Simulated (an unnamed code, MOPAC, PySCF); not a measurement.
Quantity: isomer energy relative to the lowest isomer of its set, in kcal/mol, for 12 gas-phase cases. Each level is set beside frozen-core CCSD(T)/cc-pVTZ (unnamed code) at the same geometry; that level has limits of its own, so these are differences and not errors against nature. The cases were drawn at random from main-group species without core potentials whose T1 diagnostic is under 0.02 (0.04 for open shells) and whose DFT solution showed no instability where it was tested. HF, MP2 and DFT values come from PySCF or the unnamed code, semi-empirical ones (differences of heats of formation) from MOPAC.

```tsv
case	reference level	PBE-D3(BJ)/def2-TZVP
`BCOC` against `CB(C)O` (C–B–O–H torsion 2°)	80.8	78.6
`C=[Si]([SiH3])[SiH3]` against `C1[SiH2][SiH2][SiH2]1`	27.1	28.1
`CCBO` (C–C–B–O torsion 0°, C–B–O–H torsion 0°) against `CB(C)O` (C–B–O–H torsion 2°)	13.4	13.7
`[H]/B=C1\CO1` against `C=CB=O`	114.7	106.3
`O[SiH](O)[SiH]=[SiH2]` against `O1[SiH2]O[SiH2][SiH2]1`	75.6	69.4
`C=C=CC` against `C=CC=C` (C–C–C–C torsion 180°)	12.7	10.1
`C/C=N\C` against `C/C=C\N`	4.52	6.06
`O[SiH2][SiH2][SiH2][SiH3]` against `[SiH3]O[SiH2][SiH2][SiH3]` (Si–O–Si–Si torsion -27°, O–Si–Si–Si torsion -179°)	21.6	17.3
`C=CC(C)=[SiH2]` (C–C–C–Si torsion 180°) against `C#CC[SiH2]C`	13.1	7.65
`CCC=S` (C–C–C–S torsion 120°) against `CC(C)=S`	4.90	6.02
`NC#CN` against `CNC#N`	34.3	28.7
`[SiH2]=C([SiH3])[SiH3]` against `C1[SiH2][SiH2][SiH2]1`	22.5	27.3
```

| level | cases | mean signed difference | mean absolute difference | largest |
|---|---|---|---|---|
| B3LYP-D3(BJ)/def2-TZVP | 5 | -0.33 | 1.61 | -3.05 |
| PBE-D3(BJ)/def2-TZVP | 12 | -2.18 | 3.63 | -8.46 |
| ωB97X-D3(BJ)/def2-TZVP | 4 | +4.89 | 4.89 | +7.86 |
| frozen-core MP2/cc-pVTZ | 12 | +1.15 | 1.57 | +4.06 |
| B3LYP/3-21G | 8 | -0.35 | 4.45 | +12.2 |
| B3LYP/6-311+G** | 8 | -2.31 | 2.48 | -6.69 |
| B3LYP/6-31G* | 8 | -1.63 | 3.82 | -9.09 |
| BP86/6-31G* | 8 | -4.52 | 5.01 | -8.86 |
| M06-2X/6-31G* | 8 | -0.85 | 4.39 | +8.79 |
| PBE/6-31G* | 8 | -5.11 | 5.53 | -9.99 |
| SVWN5/6-31G* | 8 | -5.96 | 5.96 | -13.0 |
| frozen-core MP2/6-31G* | 8 | +2.20 | 3.85 | +9.33 |
| HF/3-21G | 8 | +4.89 | 6.29 | +18.3 |
| HF/6-31G* | 8 | +4.08 | 7.00 | +18.1 |
| HF/STO-3G | 8 | +6.53 | 17.2 | +40.0 |
| HF/cc-pVTZ | 12 | +2.46 | 3.87 | +15.3 |
| AM1 | 8 | -7.31 | 12.8 | +21.9 |
| PM3 | 8 | +0.99 | 7.86 | -16.5 |
| PM6 | 8 | +0.58 | 8.17 | +14.8 |
| PM7 | 8 | -5.66 | 10.8 | -20.7 |

PBE-D3(BJ)/def2-TZVP lies farthest off for `[H]/B=C1\CO1` against `C=CB=O` (-8.46 kcal/mol); `O[SiH](O)[SiH]=[SiH2]` against `O1[SiH2]O[SiH2][SiH2]1` (-6.22 kcal/mol); `NC#CN` against `CNC#N` (-5.61 kcal/mol). It lies closest for `CCBO` (C–C–B–O torsion 0°, C–B–O–H torsion 0°) against `CB(C)O` (C–B–O–H torsion 2°) (+0.30 kcal/mol); `C=[Si]([SiH3])[SiH3]` against `C1[SiH2][SiH2][SiH2]1` (+0.97 kcal/mol); `CCC=S` (C–C–C–S torsion 120°) against `CC(C)=S` (+1.12 kcal/mol).
